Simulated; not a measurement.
Reaction: C2H5O (SMILES [CH2]CO, doublet) → C2H5O (SMILES [CH](O)C, doublet)
Each species at its own B3LYP-D3(BJ)/def2-TZVP minimum, one conformer.

Total energies in hartree. Radicals and triplets start from unrestricted determinants; spin-orbit coupling is neglected. Cores are frozen in correlated methods. No relativity.

```csv
species,HF/cc-pVTZ,CCSD(T)/cc-pVTZ,HF/cc-pVQZ,CCSD(T)/cc-pVQZ,CCSD(T)/cc-pVDZ,CCSDT(Q)/cc-pVDZ
"1: C2H5O (SMILES C(O)[CH2], doublet)",-153.50816,-154.12077,-153.51994,-154.16940,-153.95376,-153.95544
"2: C2H5O (SMILES [CH](O)C, doublet)",-153.51811,-154.13429,-153.52989,-154.18269,-153.96836,-153.97012
```

Q: Work out the isomerisation energy (enthalpy at 298 K, B3LYP-D3(BJ) rigid-rotor harmonic-oscillator terms) in kJ/mol: take Hartree-Fock from cc-pVQZ, extrapolate the CCSD(T) correlation energy as X^-3 (X = 3, 4), and add CCSDT(Q) - CCSD(T) in cc-pVDZ. The further terms named in the bracket sum to +0.00115 hartree. 1 hartree = 2625.5 kJ/mol.

A: 
Species 1: correlation (64·(-0.64946) - 27·(-0.61261))/37 = -0.67635; step -0.00168; E1 = -153.51994 + (-0.67635) + (-0.00168) = -154.19797
Species 2: correlation (64·(-0.65280) - 27·(-0.61618))/37 = -0.67952; step -0.00176; E2 = -153.52989 + (-0.67952) + (-0.00176) = -154.21117
-1·E1 +1·E2 +0.00115 = -0.01205 hartree = -31.6 kJ/mol.
